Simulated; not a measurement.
## Nudged elastic band run: F2H2Si

Input:

```yaml
crystal:
  periodic: [false, false, false]
  atoms:
    - { symbol: Si, position_ang: [0.260158, -0.021981, 0.130881] }
    - { symbol: F, position_ang: [0.310662, -0.002074, 1.745284] }
    - { symbol: H, position_ang: [1.644956, 0.040789, -0.385964] }
    - { symbol: F, position_ang: [-0.53063, 1.301793, -0.350452] }
    - { symbol: H, position_ang: [-0.503246, -1.212526, -0.303349] }
basis:
  gaussian: { orbitals: def2-SVP }
hamiltonian:
  xc: b3lyp
  dispersion: d4
neb:
  order_check: false
  images: 7
  f_tol: 0.05
  max_iterations: 60
  final_atoms:
    - { symbol: Si, position_ang: [0.21458867, -0.53831165, -0.84392561] }
    - { symbol: F, position_ang: [1.20340935, -0.0984942, 1.1682207] }
    - { symbol: H, position_ang: [0.8257573, 0.75831149, 1.04134479] }
    - { symbol: F, position_ang: [-0.1031119, 1.08848807, -0.50984929] }
    - { symbol: H, position_ang: [-0.95874341, -1.1039927, -0.01939058] }
  initial_path:
    images:
      - { positions_ang: [[0.260158, -0.021981, 0.130881], [0.310662, -0.002074, 1.745284], [1.644956, 0.040789, -0.385964], [-0.53063, 1.301793, -0.350452], [-0.503246, -1.212526, -0.303349]] }
      - { positions_ang: [[0.19512633, -0.01660711, 0.09816525], [0.4829142, -0.00106031, 1.68016034], [1.63845179, 0.03119875, -0.19765502], [-0.58573773, 1.30018826, -0.39537619], [-0.54885459, -1.20771859, -0.34889437]] }
      - { positions_ang: [[0.13009466, -0.01123323, 0.06544949], [0.6551664, -4.662e-05, 1.61503668], [1.63194758, 0.0216085, -0.00934604], [-0.64084547, 1.29858352, -0.44030039], [-0.59446318, -1.20291118, -0.39443975]] }
      - { positions_ang: [[0.065063, -0.00585934, 0.03273374], [0.8274186, 0.00096708, 1.54991302], [1.62544337, 0.01201825, 0.17896294], [-0.6959532, 1.29697878, -0.48522458], [-0.64007177, -1.19810377, -0.43998512]] }
      - { positions_ang: [[3.133e-05, -0.00048545, 1.799e-05], [0.9996708, 0.00198077, 1.48478936], [1.61893916, 0.002428, 0.36727192], [-0.75106094, 1.29537404, -0.53014878], [-0.68568035, -1.19329636, -0.48553049]] }
      - { positions_ang: [[0.05367066, -0.134942, -0.21096791], [1.05060544, -0.02313797, 1.4056472], [1.42064369, 0.19139887, 0.53579013], [-0.58907368, 1.24365255, -0.52507391], [-0.75394612, -1.17097044, -0.36899551]] }
      - { positions_ang: [[0.10731, -0.26939855, -0.42195381], [1.10154007, -0.04825672, 1.32650503], [1.22234823, 0.38036974, 0.70430835], [-0.42708642, 1.19193106, -0.51999903], [-0.82221188, -1.14864453, -0.25246054]] }
      - { positions_ang: [[0.16094933, -0.4038551, -0.63293971], [1.15247471, -0.07337546, 1.24736286], [1.02405276, 0.56934061, 0.87282657], [-0.26509916, 1.14020956, -0.51492416], [-0.89047765, -1.12631862, -0.13592556]] }
      - { positions_ang: [[0.21458867, -0.53831165, -0.84392561], [1.20340935, -0.0984942, 1.1682207], [0.8257573, 0.75831149, 1.04134479], [-0.1031119, 1.08848807, -0.50984929], [-0.95874341, -1.1039927, -0.01939058]] }
```

Command:

```bash
$ dft run input.yaml --threads 1 --pin off --max-ram 2048MiB --backend cpu --events-out ev --progress --plain --runs-dir out
```

Output, in part (warnings, iteration lines, the closing report on the highest movable image, with atoms numbered from 0):

```
NEB end point (image 0): max|allowed force component| = 7.770e-3 eV/Å (the criterion of neb.relax_end_points is 1.000e-2)
NEB end point (image 8): max|allowed force component| = 4.958e-3 eV/Å (the criterion of neb.relax_end_points is 1.000e-2)
NEB iter   1: max|band force component| = 1.646e1 eV/Å  barrier→ = 6.7330 eV  barrier← = 3.6635 eV  Δτ_max = 0.1909 Å  (210 SCF iters)
NEB iter   2: max|band force component| = 2.272e0 eV/Å  barrier→ = 3.9130 eV  barrier← = 0.8436 eV  Δτ_max = 0.1936 Å  (187 SCF iters)
NEB iter   3: max|band force component| = 1.549e0 eV/Å  barrier→ = 3.7332 eV  barrier← = 0.6637 eV  Δτ_max = 0.1924 Å  (185 SCF iters)
NEB iter   4: max|band force component| = 1.160e0 eV/Å  barrier→ = 3.9193 eV  barrier← = 0.8498 eV  Δτ_max = 0.1626 Å  (185 SCF iters)
NEB iter   5: max|band force component| = 2.025e0 eV/Å  barrier→ = 3.7010 eV  barrier← = 0.6315 eV  Δτ_max = 0.0824 Å  (182 SCF iters)
NEB iter   6: max|band force component| = 1.522e0 eV/Å  barrier→ = 3.5585 eV  barrier← = 0.4890 eV  Δτ_max = 0.0829 Å  (172 SCF iters)
NEB iter   7: max|band force component| = 6.144e-1 eV/Å  barrier→ = 3.5790 eV  barrier← = 0.5095 eV  Δτ_max = 0.1112 Å  (172 SCF iters)
NEB iter   8: max|band force component| = 1.074e0 eV/Å  barrier→ = 3.7042 eV  barrier← = 0.6347 eV  Δτ_max = 0.0548 Å  (180 SCF iters)
NEB iter   9: max|band force component| = 6.492e-1 eV/Å  barrier→ = 3.6995 eV  barrier← = 0.6300 eV  CI = image 3  Δτ_max = 0.0567 Å  (171 SCF iters)
NEB iter  10: max|band force component| = 1.526e-1 eV/Å  barrier→ = 3.6945 eV  barrier← = 0.6251 eV  CI = image 3  Δτ_max = 0.0110 Å  (164 SCF iters)
NEB iter  11: max|band force component| = 6.893e-2 eV/Å  barrier→ = 3.6926 eV  barrier← = 0.6232 eV  CI = image 3  Δτ_max = 0.0135 Å  (151 SCF iters)
NEB iter  12: max|band force component| = 6.028e-2 eV/Å  barrier→ = 3.6912 eV  barrier← = 0.6217 eV  CI = image 3  Δτ_max = 0.0054 Å  (153 SCF iters)
NEB iter  13: max|band force component| = 1.262e-2 eV/Å  barrier→ = 3.6911 eV  barrier← = 0.6217 eV  CI = image 3  Δτ_max = 0.0000 Å  (305 SCF iters)
Total energy: -13337.03330461 eV, -490.1269337785 hartree
Atom 0 at     0.198740    -0.053716    -0.393829 Å, force    -0.004851     0.001772    -0.001646 eV/Å
Atom 1 at     0.920798     0.020237     1.423702 Å, force     0.003004    -0.000895    -0.003781 eV/Å
Atom 2 at     1.611862     0.049641     0.491557 Å, force     0.001625    -0.001506     0.006390 eV/Å
Atom 3 at    -0.754570     1.267166    -0.432951 Å, force    -0.001463    -0.000897    -0.001706 eV/Å
Atom 4 at    -0.794930    -1.177326    -0.252079 Å, force     0.001685     0.001526     0.000743 eV/Å
Dipole moment:     0.170523    -0.222740    -0.151063 e Å
```

It converged. Neighbouring images differ by up to 1.8 eV, so the band resolves the path poorly. A vibrational analysis at the climbing image gives one clearly imaginary mode, 1212i cm⁻¹: a first-order saddle point. The orbitals stay closed-shell, which can raise the energy where a bond breaks towards radicals; this wasn't checked here.

Final band (atoms are numbered from 1 in the order of the input):

```json
{"image": "0", "path coordinate (Å)": "0.00", "energy (eV)": "0.00", "Si1–F2 (Å)": "1.62", "Si1–H3 (Å)": "1.48", "F2–H3 (Å)": "2.51"}
{"image": "1", "path coordinate (Å)": "0.45", "energy (eV)": "0.49", "Si1–F2 (Å)": "1.62", "Si1–H3 (Å)": "1.47", "F2–H3 (Å)": "2.09"}
{"image": "2", "path coordinate (Å)": "0.89", "energy (eV)": "2.27", "Si1–F2 (Å)": "1.72", "Si1–H3 (Å)": "1.50", "F2–H3 (Å)": "1.61"}
{"image": "3", "path coordinate (Å)": "1.34", "energy (eV)": "3.69", "Si1–F2 (Å)": "1.96", "Si1–H3 (Å)": "1.67", "F2–H3 (Å)": "1.16"}
{"image": "4", "path coordinate (Å)": "1.80", "energy (eV)": "3.29", "Si1–F2 (Å)": "2.24", "Si1–H3 (Å)": "2.20", "F2–H3 (Å)": "0.95"}
{"image": "5", "path coordinate (Å)": "2.26", "energy (eV)": "3.21", "Si1–F2 (Å)": "2.31", "Si1–H3 (Å)": "2.70", "F2–H3 (Å)": "0.93"}
{"image": "6", "path coordinate (Å)": "2.72", "energy (eV)": "3.20", "Si1–F2 (Å)": "2.33", "Si1–H3 (Å)": "2.75", "F2–H3 (Å)": "0.93"}
{"image": "7", "path coordinate (Å)": "3.18", "energy (eV)": "3.13", "Si1–F2 (Å)": "2.34", "Si1–H3 (Å)": "2.65", "F2–H3 (Å)": "0.93"}
{"image": "8", "path coordinate (Å)": "3.64", "energy (eV)": "3.07", "Si1–F2 (Å)": "2.28", "Si1–H3 (Å)": "2.37", "F2–H3 (Å)": "0.94"}
```

Time of the run: 94 s on 1 thread of Arm Neoverse V2 (shared host), peak memory 0.1 GiB.
